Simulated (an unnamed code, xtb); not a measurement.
# Computed against measured: dipole moment

8 molecules of light elements (H to F); the dipole moment in D, computed less measured. Shapes, held fixed at every level: PBE0-D4/def2-TZVP. No vibrational averaging. Dipoles are compared by magnitude; molecules under 1 D, whose direction can flip, are left out. Programs: unnamed code, xtb 6.7.1. Measured values: NIST CCCBDB.

Levels: A = GFN0-xTB; B = PBE-D4/def2-TZVPP; C = r2SCAN-D4/def2-TZVPP; D = wB97M-V/def2-TZVPP.

```tsv
molecule	measured	A	B	C	D
HCN (hydrogen cyanide)	2.98	+1.14	-0.06	+0.04	+0.06
C2H2O (ethenone)	1.42	-0.11	-0.09	-0.01	-0.02
CH2N2 (cyanamide)	4.32	+2.71	+0.28	+0.39	+0.30
C2H2F2 (vinylidene fluoride)	1.38	-0.71	-0.39	-0.34	-0.24
C2H3N (acetonitrile)	3.92	+1.76	+0.02	+0.13	+0.08
C2HF3 (SMILES FC=C(F)F)	1.40	+0.13	-0.31	-0.26	-0.18
CH5N (SMILES CN)	1.31	+0.41	-0.06	-0.03	0.00
C2H7N (dimethylamine)	1.03	+0.44	-0.16	-0.13	-0.07
```

**Question.** Sum up the errors.

**Answer.** 
```tsv
level	kind	mean error	mean absolute error	worst case
GFN0-xTB	semi-empirical	+0.721	0.926	CH2N2
PBE-D4/def2-TZVPP	GGA	-0.096	0.171	C2H2F2
r2SCAN-D4/def2-TZVPP	meta-GGA	-0.026	0.166	CH2N2
wB97M-V/def2-TZVPP	range-separated hybrid	-0.009	0.119	CH2N2
```

On this set wB97M-V/def2-TZVPP has the smallest mean absolute error and GFN0-xTB the largest. GFN0-xTB is too high in 6 of 8; PBE-D4/def2-TZVPP is too low in 6 of 8. The tabulated value of C2HF3 is in doubt (older tables, estimates, or at odds with other calculations) and kept here. Over the 7 molecules whose values aren't doubted the mean absolute errors are A 1.040; B 0.151; C 0.153; D 0.110. The set is small.

Time and hardware: timed runs on various AMD EPYC, Arm Neoverse and Intel Xeon processors (where recorded). For example: PBE0-D4/def2-TZVP vibrational analysis in the unnamed code (8 runs, 3 to 10 atoms), 3.6 to 80 s each on 2 to 4 threads. Some hosts were shared with other jobs. The unnamed code was a development build.
